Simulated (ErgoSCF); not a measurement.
**UKT3/Turbomole-SV run of BH3 (SMILES [H]B([H])[H])**

Aim: the energy difference between two shapes of BH3 at UKT3/Turbomole-SV, from 2 runs. 

The calculation is run with ErgoSCF 3.8.

4 further runs of the same task are left out: 1 that didn't finish, 3 set aside as unsound or not needed.

## Step 1: The molecule

BH3: 4 atoms, total charge 0, spin state singlet. SMILES: `[H]B([H])[H]`. The coordinates come from a GFN2-xTB relaxation.

Bond lengths: B1–H2 1.164 Å, B1–H3 1.165 Å, B1–H4 1.165 Å. Angles: H2–B1–H3 120.0°, H2–B1–H4 120.0°, H3–B1–H4 120.0°.

## Step 2: A single-point energy at UKT3/Turbomole-SV

File job.ego:

```
set_nthreads(1)
scf.starting_guess_disturbance = 0.05
scf.use_diagonalization = 1
charge = 0
XC.type = "Turbo"
tmpdir = "."
scf.force_unrestricted = 1
basis = "Turbomole-SV"
scf.max_number_of_iterations = 150
scf.output_mulliken_pop = 1
molecule_inline
B      0.00011338     0.00005669    -0.00264562
H      2.19939554    -0.05729650     0.02887502
H     -1.04944051     1.93396461    -0.03524339
H     -1.15008732    -1.87672481     0.00901399
EOF
run "KT3"
```

Command:

```console
$ ergo job.ego
```

Output:

```text
[...]
INDF Weighted mixed functional:
[...]
INSC Energy   1 =         -7.30070769583
[...]
INDE E_LUMO =         -0.10367523880
[...]
INSC Energy  11 =        -27.06034000946  ( diff     -0.000000000001222 )
[...]
RESC CONVERGED after  11 iterations.
RESC FINAL ENERGY:        -27.06034000946
RESC FINAL <S2> =          0.00000000000
[...]
INSC SCF: dipole_moment_x [atomic units] =       0.00016781
INSC SCF: dipole_moment_y [atomic units] =       0.00010305
INSC SCF: dipole_moment_z [atomic units] =      -0.00162669
[...]
```

It took 0.93 s on 1 thread of Arm Neoverse V1, shared host; peak memory 0.26 GiB.

## Step 3: The distorted shape at the same level

File job.ego:

```
set_nthreads(1)
XC.type = "Turbo"
tmpdir = "."
basis = "Turbomole-SV"
scf.starting_guess_disturbance = 0.05
scf.use_diagonalization = 1
scf.force_unrestricted = 1
scf.output_mulliken_pop = 1
scf.max_number_of_iterations = 150
molecule_inline
B     -0.15270121    -0.17932745     0.00175178
H      2.15608680     0.07213841    -0.15746521
H     -1.10839051     1.91947608     0.01457735
H     -1.07553951    -1.99307147    -0.10154254
EOF
run "KT3"
```

Command:

```console
$ ergo job.ego
```

Output:

```text
[...]
INDF Weighted mixed functional:
[...]
INSC Energy   1 =         -7.26878026200
[...]
INDE E_LUMO =         -0.10525650025
[...]
INSC Energy  11 =        -27.05094028808  ( diff     -0.000000000009202 )
[...]
RESC CONVERGED after  11 iterations.
RESC FINAL ENERGY:        -27.05094028808
RESC FINAL <S2> =          0.00000000000
[...]
INSC SCF: dipole_moment_x [atomic units] =      -0.05588325
INSC SCF: dipole_moment_y [atomic units] =      -0.07472748
INSC SCF: dipole_moment_z [atomic units] =       0.03789048
[...]
```

It took 0.93 s on 1 thread of Arm Neoverse V1, shared host; peak memory 0.26 GiB.

## Step 4: Outcome

Level: UKT3/Turbomole-SV.

| quantity | value |
| --- | --- |
| first shape: total energy | -27.06034 Eh |
| first shape: dipole moment | 0.00 D |
| distorted shape: total energy | -27.05094 Eh |
| distorted shape: dipole moment | 0.26 D |
| energy change with the atoms displaced | 0.256 eV |

In words: With the atoms displaced the energy rises by 0.26 eV (5.9 kcal/mol). The first shape isn't relaxed at this level, so the change isn't measured from a minimum.
